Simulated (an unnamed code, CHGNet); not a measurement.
## 1T (CdI2-type) ZrTe2: equilibrium volume per atom by level of theory

No measured value is used here.

```csv
level (code),value (Å³/atom)
CHGNet 0.3.0,37.53
LDA (unnamed code),27.65
PBE (unnamed code),(withheld)
PBE-D3(BJ) (unnamed code),28.40
r²SCAN+rVV10 (unnamed code),30.89
```

### Question
Fill in the missing entries.

### Answer

- PBE (unnamed code), value (Å³/atom): 32.12

CHGNet 0.3.0: the cell has another shape than the first-principles one, perhaps another minimum in the same group. CHGNet 0.3.0, LDA, PBE, PBE-D3(BJ), r²SCAN+rVV10: the relaxation could not lower the start's symmetry, so the cell can be a saddle point above a distorted one. LDA: LDA has no dispersion term either, though it tends to give short spacings of layers, chains or molecules. PBE: the cell comes from a level without a dispersion term, which matters for the spacing of layers, chains or molecules. Cutoffs differ between the levels. The unnamed code's density-functional and Hartree–Fock values are scalar-relativistic unless marked +SOC, with PAW data made under PBE.

Machine-learned potentials (CHGNet 0.3.0) are trained on DFT data: a solid inside that data is no test of them.
